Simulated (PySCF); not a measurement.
Isomers of C3H7N, mass 57.058 u with the commonest isotopes. The calculation used PBE0-D3(BJ)/def2-SVP geometry optimisation, gas phase (PySCF 2.14.0). One conformer each, none proved a minimum here; rigid rotors.

Question: Order these by dipole moment, largest first.
A. azetidine, `C1CNC1`
B. 2-propanimine, `CC(C)=N`
C. `C/C=N\C`
D. `[CH2:1]=[CH:2][CH2:3][NH2:4]` with C1–C2–C3–N4 128°, C2–C3–N4–H -68° and 174°

Answer: B (2.35 D), C (2.12 D), D (1.31 D), A (1.16 D).

Question: Order these by rotational constant B, smallest first.
A. `C/C=N\C`
B. `C1CNC1` (azetidine)
C. `[CH2:1]=[CH:2][CH2:3][NH2:4]` with C1–C2–C3–N4 128°, C2–C3–N4–H -68° and 174° (allylamine)
D. 2-propanimine (`CC(C)=N`)
E. `CN1CC1`

Answer: C (4237 MHz), A (5827 MHz), E (7251 MHz), D (8520 MHz), B (11535 MHz).

Question: Order these by radius of gyration √(Σ m r²/M), smallest first.
A. `C(=N/C)/C`
B. `[CH2:1]=[CH:2][CH2:3][NH2:4]` with C1–C2–C3–N4 128°, C2–C3–N4–H -68° and 174° (allylamine)
C. 2-propanimine (`CC(C)=N`)
D. azetidine (`C1CNC1`)
E. `CN1CC1`

Answer: D (1.195 Å), E (1.263 Å), C (1.376 Å), A (1.411 Å), B (1.515 Å).

```
 SMILES  point group  Ia (u·Å²)  Ib (u·Å²)  Ic (u·Å²)      κ  μa (D)  μb (D)  μc (D)
C/C=N\C      near Cs      30.05      86.73     110.45  -0.80    1.35    1.64    0.00
 C1CNC1           Cs      43.61      43.81      75.53   0.98    0.27    0.00    1.13
 CN1CC1           Cs      30.10      69.69      82.26  -0.79    0.03    0.00    1.18
CC(C)=N           Cs      51.88      59.31     104.89   0.50    1.38    1.90    0.00
  C=CCN           C1      19.45     119.29     123.14  -0.99    0.45    0.85    0.88
```

Cost: 5 timed runs behind this (PBE0-D3(BJ)/def2-SVP geometry optimisation; inputs of 11 atoms) took 6.5 to 40 s of wall time each (median 24 s), on one thread of various Arm Neoverse processors (where recorded). Some hosts were shared, so the times are rough.
